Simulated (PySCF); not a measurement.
Stepwise substitution at one centre (B Cl-OH). Gas-phase values, no solvent. One relaxed conformer stands for each flexible species; it need not be the lowest. Strings in code marks are SMILES.

The T1 excitation (TDA) from two functionals at the same geometries (PBE0-D3(BJ)/def2-TZVP), both in PySCF: PBE-D3(BJ)/def2-TZVP and PBE0-D3(BJ)/def2-TZVP. Excitations are Tamm–Dancoff values on a coarser integration grid. The basis has no diffuse functions, so Rydberg states are missing or too high.

| species | PBE-D3(BJ)/def2-TZVP (eV) | PBE0-D3(BJ)/def2-TZVP (eV) |
|---|---|---|
| 0 of 3 Cl replaced by OH (`ClB(Cl)Cl`) | 4.93 | 5.52 |
| 1 of 3 Cl replaced by OH (`OB(Cl)Cl` (H–O–B–Cl torsion 180°)) | 6.15 | 6.79 |
| 2 of 3 Cl replaced by OH (`OB(O)Cl` (H–O–B–Cl torsion 180°, Cl–B–O–H torsion 0°)) | 7.25 | 8.07 |
| 3 of 3 Cl replaced by OH (`OB(O)O` (a polar conformer, dipole 3.0 D, not the symmetric C3h one)) | 6.61 | 7.60 |

Over these rows, drawn at random from the members with no instability flagged (it was tested for open shells, ions and some series alone), PBE minus PBE0-D3(BJ): mean -0.76 eV, from -0.99 eV to -0.59 eV.
